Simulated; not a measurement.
Gas-phase electronic energies from the program, PBE0-D4/def2-TZVP geometries. CBS: MP2 limit from def2 TZ/QZ plus the TZ coupled-cluster correction, frozen cores. This one scheme is used for every species. DFT in def2-TZVPP.

Reaction (substitution at a C–Cl bond): `ClC1C=CC1` + H–F → `FC1C=CC1` + HCl

| level | ΔE (eV) |
| --- | --- |
| CAM-B3LYP-D4 | 0.07 |
| B2PLYP | 0.14 |
| PBE | 0.13 |
| revPBE | 0.12 |
| RPA@PBE/def2-TZVPP | 0.13 |
| MP2/def2-TZVPP | 0.31 |
| HF/CBS(def2) | 0.00 |
| MP2/CBS(def2) | 0.38 |

What does CCSD(T)/CBS give? (An estimate is asked.)

Computed: +0.25 eV. The listed levels differ from it by -0.18, -0.11, -0.12, -0.13, -0.12, 0.06, -0.25, 0.13 eV.

Largest T1 diagnostic among the species: 0.011.

At CCSD(T), def2-SVP lies −0.24 eV from the extrapolated value and def2-TZVPP −0.07 eV. The D4 term adds +0.07 eV with B3LYP and +0.04 eV with PBE0; it sums over pairs of atoms, weighted by their polarisabilities, and B3LYP, whose exchange is more repulsive, gets the larger term. In def2-TZVPP, CCSD(T) changes the Hartree–Fock value by +0.19 eV (the triples alone add +0.04 eV) and MP2 changes it by +0.32 eV.

B3LYP here is the variant with VWN-RPA as its local correlation; programs differ in this.

CCSD(T)/CBS has its own doubt, a few kJ/mol and more with outer-core shells, so smaller differences from it don't rank the levels.

Wall-clock times of runs on species here (2 to 10 atoms): PBE0-D4/def2-TZVPP single point (4 runs), 0.15 to 3.7 s each; CAM-B3LYP-D4/def2-TZVPP single point (4 runs), 0.2 to 4.4 s each; PBE0-D4/def2-TZVP relaxation (4 runs), 0.65 to 47 s each; PBE0-D4/def2-TZVP vibrational analysis (4 runs), 1.2 s to 3.6 min each. They ran on 2 to 4 threads (processor not recorded). The program was a development build.
